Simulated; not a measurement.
## Bend profile

C3H4F (SMILES [CH]=CCF), doublet, at its PBE0-D4/def2-TZVP minimum:

```
8
angstrom
C -0.1257 1.3710 -0.7371
C -0.2029 0.0902 -0.5064
C 0.3247 -0.5768 0.7214
F -0.6703 -1.3382 1.3106
H -0.3896 2.0692 -1.5167
H -0.6636 -0.5745 -1.2439
H 0.6746 0.1588 1.4484
H 1.1451 -1.2568 0.4682
```

The angle H8–C3–H7 (109.4° at the minimum) is set to the values below, H8, with anything bonded beyond it, turning rigidly in the plane of the angle. Each method's energies count from its own value at the PBE0-D4 minimum structure. Program: an electronic-structure code. Basis: def2-TZVPP. Cores are frozen in the correlated methods; orbitals are unrestricted.

CCSD(T) energies along the scan:
```
angle (°)  CCSD(T) (kJ/mol)
     91.4              29.1
     95.9              16.3
    100.4               7.2
    104.9               1.8
    109.4               0.0
    113.9               1.9
    118.4               7.5
    122.9              16.9
    127.4              30.1
```
They count from the CCSD(T) energy at the PBE0-D4 minimum.

Minimum and curvature along this coordinate at CCSD(T): A fifth-order fit through the nearest points gives 109.3°, with a curvature of about 1.9 meV/deg².

Largest difference from the CCSD(T) curve over the scan: r2SCAN-D4 0.9; wB97M-V 0.8; HF 4.0; MP2 0.8 kJ/mol. Each curve counts from its own value at the minimum.

No T1 diagnostic of these runs exceeds 0.030. ⟨S²⟩ of the unrestricted Hartree–Fock references: 0.93 (a pure state has 0.75). The unrestricted reference is spin-contaminated, which hurts MP2 most.

For scale, one of the runs: CCSD(T)/def2-TZVPP, 180 basis functions (an equivalent command: `dft run in.yaml --threads 4`). Hardware: 4 CPU threads, shared host. Wall time 36 s; peak host memory 5.2 GiB.
